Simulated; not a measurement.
Input:

```yaml
crystal:
  periodic: [false, false, false]
  atoms:
    - { symbol: Al, position_ang: [0.0, 0.0, 0.0] }
    - { symbol: H, position_ang: [0.0, 0.0, 1.81] }
    - { symbol: F, position_ang: [1.4635, 0.0, -0.845] }
    - { symbol: F, position_ang: [-1.4635, 0.0, -0.845] }
    - { symbol: H, position_ang: [0.0, 0.0, 2.77] }
magnetization:
  spin_polarized: true
  initial_magnetization: 1
basis:
  gaussian: { orbitals: def2-SVP }
hamiltonian:
  xc: pbe
relax:
  f_tol: 0.15
  max_steps: 25
  restrain:
    - { distance: [1, 4], at: 0.66, k: 30.0 }
    - { distance: [0, 1], at: 2.76, k: 30.0 }
```

Run as:

```bash
$ dft run input.yaml --threads 1 --pin off --max-ram 2048MiB --backend cpu --events-out ev --progress --plain --runs-dir out
```

Hardware: 1 thread of Arm Neoverse V2, on a shared host.

Question: Roughly how long does this run take, and how much memory?

Answer: 25 s, with a peak of 0.12 GiB, for 14 ionic steps.
